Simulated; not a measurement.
Results of PBEsol (plane waves, PAW) for rock-salt HfC.

Numerical settings: plane-wave cutoff 520 eV, 24×24×24 k mesh, Fermi–Dirac smearing of 0.065 eV width, scalar-relativistic PAW data made under PBE.

Computed at the level's own relaxed cell.

Hill averages of the elastic tensor: K = 248.2 GPa, G = 189.7 GPa. Volume 12.221 Å³/atom, mean atomic mass 95.250 u.

Q: Work out the density, the sound velocities of a polycrystal and the elastic Debye temperature, and Pugh's ratio at this level.

A: ρ = 1.66054 × 95.250/12.221 = 12.942 g/cm³. v_l = √[(K + 4G/3)/ρ] = 6.223 km/s and v_t = √(G/ρ) = 3.829 km/s. The mean follows from 3/v_m³ = 1/v_l³ + 2/v_t³: v_m = 4.225 km/s. Θ_D = (ħ/k_B) v_m (6π²/V)^(1/3) = 76.38 K Å s/km × 4.225 × 1.6922 Å⁻¹ = 546 K, counting all atoms of the cell. K/G = 1.31, to be set beside Pugh's rough bound of 1.75 between brittle and ductile metals.
